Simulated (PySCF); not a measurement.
**CCSDT(Q)/6-31G run of AlH3 (SMILES [AlH3])**

What is the energy change on altering one bond length of AlH3 at CCSDT(Q)/6-31G? The job is set up through a Python script.

Program for the calculation: PySCF 2.14.0.

## (1) The structure to begin with

AlH3: 4 atoms, total charge 0, spin state singlet. As SMILES, `[AlH3]`. The coordinates come from a PBE0-D4/def2-TZVP relaxation.

Bond lengths: Al1–H2 1.586 Å, Al1–H3 1.586 Å, Al1–H4 1.586 Å. Angles: H2–Al1–H3 120.0°, H2–Al1–H4 120.0°, H3–Al1–H4 120.0°.

## (2) The energy at CCSDT(Q)/6-31G

Input file run.py:

```python
# [AlH3]
from pyscf import gto, cc

mol = gto.M(
    atom='''
Al     0.025889    -0.027968    -0.009638
H      1.196575     1.267817     2.425652
H     -2.533745    -1.572252     0.198610
H      1.416161     0.218641    -2.652987
''',
    unit='bohr',
    spin=0,
    basis='6-31g',
    verbose=4,
    max_memory=1860,
)

calc0 = mol.RHF()
calc0.conv_tol = 1e-10
calc0.kernel()
if not calc0.converged:
    calc0 = calc0.newton().run(calc0.mo_coeff, calc0.mo_occ)

mycc = cc.CCSDT(calc0, frozen=5)
mycc.kernel()
e_bracket, e_q = mycc.ccsdt_q()
energy = mycc.e_tot + e_q
print('E = %.10f Eh' % energy)
```

Command:

```
$ OMP_NUM_THREADS=1 python run.py
```

Standard output:

```text
PySCF version 2.14.0

[INPUT] num. atoms = 4
[INPUT] num. electrons = 16
[INPUT] charge = 0
[INPUT] spin (= nelec alpha-beta = 2S) = 0
[INPUT] symmetry False subgroup None
[INPUT] Mole.unit = bohr
[INPUT] Symbol           X                Y                Z      unit          X                Y                Z       unit  Magmom
[INPUT]  1 Al     0.013699868814  -0.014800028235  -0.005100209959 AA    0.025889000000  -0.027968000000  -0.009638000000 Bohr   0.0
[INPUT]  2 H      0.633200221157   0.670899864017   1.283599760023 AA    1.196575000000   1.267817000000   2.425652000000 Bohr   0.0
[INPUT]  3 H     -1.340800112282  -0.831999928223   0.105099885861 AA   -2.533745000000  -1.572252000000   0.198610000000 Bohr   0.0
[INPUT]  4 H      0.749400128194   0.115699834573  -1.403900261267 AA    1.416161000000   0.218641000000  -2.652987000000 Bohr   0.0

nuclear repulsion = 13.5921903644974
number of shells = 13
number of NR pGTOs = 58
number of NR cGTOs = 19
basis = 6-31g
ecp = {}

******** <class 'pyscf.scf.hf.RHF'> ********
method = RHF
initial guess = minao
damping factor = 0
level_shift factor = 0
DIIS = <class 'pyscf.scf.diis.CDIIS'>
diis_start_cycle = 1
diis_space = 8
diis_damp = 0
SCF conv_tol = 1e-10
SCF conv_tol_grad = None
SCF max_cycles = 50
direct_scf = True
direct_scf_tol = 1e-13
Set gradient conv threshold to 1e-05
Initial guess from minao.
init E= -243.205631720088
  HOMO = -0.328792047812005  LUMO = -0.00758348144057308  gap/eV = 8.74053
cycle= 1 E= -243.576828810128  delta_E= -0.371  |g|= 0.126  |ddm|= 1.36
  HOMO = -0.43429454909245  LUMO = 0.018724581307771  gap/eV = 12.32728
cycle= 2 E= -243.587178322035  delta_E= -0.0103  |g|= 0.0299  |ddm|= 0.263
  HOMO = -0.427806142519134  LUMO = 0.0286195438422225  gap/eV = 12.41998
cycle= 3 E= -243.58790212283  delta_E= -0.000724  |g|= 0.00329  |ddm|= 0.0834
  HOMO = -0.428393904345835  LUMO = 0.0278989263877809  gap/eV = 12.41636
cycle= 4 E= -243.587911293387  delta_E= -9.17e-06  |g|= 0.000269  |ddm|= 0.0102
  HOMO = -0.428487879486711  LUMO = 0.0278114620133358  gap/eV = 12.41654
cycle= 5 E= -243.587911349206  delta_E= -5.58e-08  |g|= 3.76e-05  |ddm|= 0.000881
  HOMO = -0.428496518670002  LUMO = 0.027808312891028  gap/eV = 12.41669
cycle= 6 E= -243.587911350724  delta_E= -1.52e-09  |g|= 3.02e-06  |ddm|= 0.000186
  HOMO = -0.428496188153086  LUMO = 0.0278086937916979  gap/eV = 12.41669
cycle= 7 E= -243.587911350731  delta_E= -7.73e-12  |g|= 1.54e-07  |ddm|= 1.36e-05
  HOMO = -0.428496136556903  LUMO = 0.027808734438276  gap/eV = 12.41669
Extra cycle  E= -243.587911350731  delta_E= 1.14e-13  |g|= 2.98e-08  |ddm|= 3.65e-07
converged SCF energy = -243.587911350731

******** <class 'pyscf.cc.rccsdt.RCCSDT'> ********
RCCSDT nocc = 3, nmo = 14
Allocating only the i<=j<=k part of the T3 amplitude in memory
frozen orbitals 5
max_cycle = 50
conv_tol = 1e-07
conv_tol_normt = 1e-06
diis with the T3 amplitude
diis_space = 6
diis_start_cycle = 0
diis_start_energy_diff = 1e+09
einsum_backend: numpy
_make_eris_incore_RCCSDT
blksize  3    blksize_oovv  3    blksize_oooo  3    blksize_vvvv  1

WARN: A large `blksize` is being used, which may cause large memory consumption
      for storing contraction intermediates. If memory is sufficient, consider using
      `pyscf.cc.rccsdt_highm.RCCSDT` instead.

WARN: A large `blksize_oovv` is being used, which may cause large memory consumption
      for storing contraction intermediates. If memory is sufficient, consider using
      `pyscf.cc.rccsdt_highm.RCCSDT` instead.

WARN: A large `blksize_oooo` is being used, which may cause large memory consumption
      for storing contraction intermediates. If memory is sufficient, consider using
      `pyscf.cc.rccsdt_highm.RCCSDT` instead.

Approximate memory usage estimate
    T3 memory                 104 KB
    R3 memory                 104 KB
    Symmetrized T3 memory     125 KB
    ERIs memory               300 KB
    T1-ERIs memory            300 KB
    Intermediates memory      300 KB
    Block workspace           562 KB
    T3 einsum buffer          562 KB
Init t2, MP2 energy = -243.629666554172  E_corr(MP2) -0.041755203440
Init E_corr(RCCSDT) = -0.0417552034404997
cycle =  1  E_corr(RCCSDT) = -0.053110202867  dE = -1.135499942632e-02  norm(d tamps) = 4.61365558e-02
cycle =  2  E_corr(RCCSDT) = -0.057081039047  dE = -3.970836180385e-03  norm(d tamps) = 1.96734805e-02
cycle =  3  E_corr(RCCSDT) = -0.059998276286  dE = -2.917237238816e-03  norm(d tamps) = 9.43408681e-03
cycle =  4  E_corr(RCCSDT) = -0.059984910540  dE =  1.336574629131e-05  norm(d tamps) = 1.53075481e-03
cycle =  5  E_corr(RCCSDT) = -0.059976727605  dE =  8.182934873195e-06  norm(d tamps) = 3.44447485e-04
cycle =  6  E_corr(RCCSDT) = -0.059980658737  dE = -3.931132431460e-06  norm(d tamps) = 1.08418296e-04
cycle =  7  E_corr(RCCSDT) = -0.059979139447  dE =  1.519290497777e-06  norm(d tamps) = 3.59279303e-05
cycle =  8  E_corr(RCCSDT) = -0.059979249393  dE = -1.099463875914e-07  norm(d tamps) = 7.35129953e-06
cycle =  9  E_corr(RCCSDT) = -0.059979243077  dE =  6.316149235575e-09  norm(d tamps) = 1.99592896e-06
cycle = 10  E_corr(RCCSDT) = -0.059979224523  dE =  1.855412704727e-08  norm(d tamps) = 4.76346349e-07
RCCSDT converged
E(RCCSDT) = -243.6478905752541   E_corr = -0.05997922452290329
E_corr(same-spin) = -0.00208714186650366
E_corr(oppo-spin) = -0.0578920826563996
_make_eris_incore_RCCSDT
[Q] correction = -5.849645145477e-06    (Q) correction = -2.279615421061e-05
E = -243.6479133714 Eh
```

Run time: 0.99 s. Hardware: 1 thread of Arm Neoverse V1, shared host; peak memory 0.12 GiB.

## (3) The distorted shape

Input file start.xyz:

```xyz
4
AlH3
Al    -0.296059    -0.357660    -0.649469
H      0.633200     0.670900     1.283600
H     -1.650559    -1.174860    -0.539269
H      0.439641    -0.227160    -2.048269
```

Input file job.py:

```python
from pyscf import gto, scf, cc

molecule = gto.M(
    atom='start.xyz',
    max_memory=1860,
    verbose=3,
    basis='6-31g',
    charge=0,
)

mf = scf.RHF(molecule)
mf.conv_tol = 1e-10
mf.kernel()
if not mf.converged:
    mf = mf.newton().run(mf.mo_coeff, mf.mo_occ)

mycc = cc.CCSDT(mf, frozen=5)
mycc.kernel()
e_bracket, e_q = mycc.ccsdt_q()
energy = mycc.e_tot + e_q
print('Final energy', energy)
```

Command:

```
$ OMP_NUM_THREADS=1 python job.py
```

Standard output:

```text
converged SCF energy = -243.521286527178
_make_eris_incore_RCCSDT

WARN: A large `blksize` is being used, which may cause large memory consumption
      for storing contraction intermediates. If memory is sufficient, consider using
      `pyscf.cc.rccsdt_highm.RCCSDT` instead.

WARN: A large `blksize_oovv` is being used, which may cause large memory consumption
      for storing contraction intermediates. If memory is sufficient, consider using
      `pyscf.cc.rccsdt_highm.RCCSDT` instead.

WARN: A large `blksize_oooo` is being used, which may cause large memory consumption
      for storing contraction intermediates. If memory is sufficient, consider using
      `pyscf.cc.rccsdt_highm.RCCSDT` instead.

RCCSDT converged
E(RCCSDT) = -243.5969490748618   E_corr = -0.07566254768409165
E_corr(same-spin) = -0.00215164848278147
E_corr(oppo-spin) = -0.0735108992013102
_make_eris_incore_RCCSDT
Final energy -243.59700246536437
```

It took 0.89 s on 1 thread of Arm Neoverse V1, shared host; peak memory 0.11 GiB.

## (4) Results

At CCSDT(Q)/6-31G, 5 core orbitals frozen:

| quantity | value |
| --- | --- |
| first shape: total energy | -243.64791 Eh |
| first shape: dipole moment (Hartree–Fock density) | 0.00 D |
| first shape: HOMO energy (Hartree–Fock orbitals) | -11.66 eV |
| first shape: LUMO energy (Hartree–Fock orbitals) | 0.76 eV |
| first shape: HOMO–LUMO gap (Hartree–Fock orbitals) | 12.42 eV |
| first shape: correlation energy (5 core orbitals frozen) | -60.0 mEh |
| first shape: T1 diagnostic | 0.010 |
| distorted shape: total energy | -243.59700 Eh |
| distorted shape: dipole moment (Hartree–Fock density) | 1.83 D |
| distorted shape: HOMO energy (Hartree–Fock orbitals) | -9.55 eV |
| distorted shape: LUMO energy (Hartree–Fock orbitals) | 0.40 eV |
| distorted shape: HOMO–LUMO gap (Hartree–Fock orbitals) | 9.95 eV |
| distorted shape: correlation energy (5 core orbitals frozen) | -75.7 mEh |
| distorted shape: T1 diagnostic | 0.020 |
| energy change with the Al1–H2 bond stretched from 1.586 to 2.379 Å | 1.385 eV |

With the Al1–H2 bond stretched from 1.586 to 2.379 Å the energy rises by 1.39 eV (134 kJ/mol). The first shape isn't relaxed at this level, so the change isn't measured from a minimum. The T1 diagnostic (distorted shape) of 0.020 is above the customary mark for such species, so a single reference may not serve.
